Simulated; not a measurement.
The input, for the program:

```yaml
crystal:
  periodic: [false, false, false]
  atoms:
    - {symbol: H, position_ang: [-2.184084, 0.000000, 0.000000]}
    - {symbol: H, position_ang: [-1.065084, 0.000000, 0.000000]}
    - {symbol: C, position_ang: [0.173916, 0.000000, 0.000000]}
    - {symbol: H, position_ang: [0.588384, 0.000000, 0.996161]}
    - {symbol: H, position_ang: [0.588384, 0.000000, -0.996161]}
basis:
  gaussian: {orbitals: "6-31G*"}
magnetization: {spin_polarized: false, initial_magnetization: 2}
correlation: {method: sc_nevpt2, electrons: outside_noble_gas}
```

```sh
$ dft run in.yaml --threads 1 --pin off --events-out ev --progress --plain --max-ram 2393MiB
```

(1) One thing in this input was set wrong on purpose, beside settings that are merely unusual. What is the gravest fault, and what does the program do?

## Answers

(1) Method needs an active space. How the run ends: refused.
```
Error: this correlation method needs an active space: name one as the reference
```

Time and hardware: the CCSD(T)/6-31G* run behind this (5 atoms in its input) lasted 0.03 s of wall time on one thread of AMD EPYC 9R45. The host was shared, and the program was a development build.
